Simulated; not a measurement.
Consider the substitution at a C–F bond: `CCSCF` + NH₃ → `CCSCN` + H–F.

Computed with an electronic-structure code on PBE0-D4/def2-TZVP structures; ΔE is electronic, products minus reactants. CCSD(T)/CBS adds triple-zeta CCSD(T) − MP2 to the extrapolated MP2 energy (def2 sets, frozen cores). This one scheme is used for every species. Functionals use def2-TZVPP. One conformer a species, not always the lowest.

`CCSCF`:

Cartesian coordinates in Å:
```
C 1.555 0.003 0.063
C 0.445 -0.886 -0.462
S -1.019 -0.977 0.597
C -1.753 0.616 0.313
F -1.143 1.647 1.004
H 2.420 -0.040 -0.604
H 1.229 1.041 0.137
H 1.870 -0.318 1.058
H 0.782 -1.923 -0.544
H 0.121 -0.579 -1.461
H -1.718 0.866 -0.750
H -2.790 0.550 0.650
```

NH₃:

Cartesian coordinates in Å:
```
N 0.062 0.267 0.066
H -0.589 0.212 -0.708
H 0.887 -0.257 -0.202
H -0.361 -0.222 0.845
```

`CCSCN`:

Z-matrix (Å, degrees):
```
C
C 1 1.515
H 1 1.092 2 111.4
H 1 1.092 2 111.2 3 120.5
H 1 1.094 2 110.4 3 -119.2
S 2 1.807 1 114.3 3 -62.2
H 2 1.092 1 111.0 3 179.7
H 2 1.092 1 111.5 3 59.7
C 6 1.803 2 100.5 1 74.1
N 9 1.445 6 111.9 2 60.8
H 9 1.093 6 109.8 2 -59.9
H 9 1.099 6 103.6 2 -174.2
H 10 1.012 9 110.6 6 64.8
H 10 1.013 9 111.0 6 -174.7
```

H–F:

Z-matrix (Å, degrees):
```
F
H 1 0.920
```

Problem. Is it downhill or uphill in electronic energy at CCSD(T)/CBS, and by how much? (Estimate.)

Solution. The calculation gave: Downhill: ΔE = -3.5 kcal/mol.

Problem. What do these levels give: PBE-D4, PBE0-D4, ωB97X-V, ωB97M-V, r2SCAN, PBE0, HF/def2-TZVPP, MP2/def2-TZVPP, HF/def2-QZVPP, MP2/def2-QZVPP, SCS-MP2/def2-QZVPP, CCSD/CBS(def2)? (Best estimate.)

Solution. The program gave: PBE-D4 -1.0, PBE0-D4 -2.2, ωB97X-V -0.7, ωB97M-V -1.1, r2SCAN 0.3, PBE0 -1.3, HF/def2-TZVPP 0.7, MP2/def2-TZVPP -4.7, HF/def2-QZVPP 0.6, MP2/def2-QZVPP -5.1, SCS-MP2/def2-QZVPP -3.5, CCSD/CBS(def2) -3.2 kcal/mol.

Largest T1 diagnostic among the species: 0.011.

From PBE to PBE0 (25 % exact exchange), in def2-TZVPP and without D4, ΔE moves by −1.4 kcal/mol. The D4 term adds −1.6 kcal/mol with B3LYP and −0.9 kcal/mol with PBE0; it sums over pairs of atoms, weighted by their polarisabilities, and B3LYP, whose exchange is more repulsive, gets the larger term.

B3LYP here is the variant with VWN-RPA as its local correlation; programs differ in this.

Wall-clock times of runs on species here (2 to 14 atoms): B97M-V/def2-TZVPP single point (3 runs), 0.45 to 8 s each on 2 to 4 threads; PBE-D4/def2-TZVPP single point (4 runs), 0.2 to 3.1 s each on 2 to 4 threads; CCSD(T)/def2-QZVPP single point (2 runs), 0.75 to 10 s each on 2 threads; wB97M-V/def2-TZVPP single point (4 runs), 0.55 to 14 s each on 2 to 4 threads; PBE0-D4/def2-TZVP relaxation (4 runs), 0.76 to 39 s each on 2 to 4 threads; CCSD(T)/def2-TZVPP single point (4 runs), 0.25 s to 5.5 min each on 2 to 4 threads. They ran on various AMD EPYC and Arm Neoverse processors (where recorded). Some hosts were shared, so the times are rough. The program was a development build.
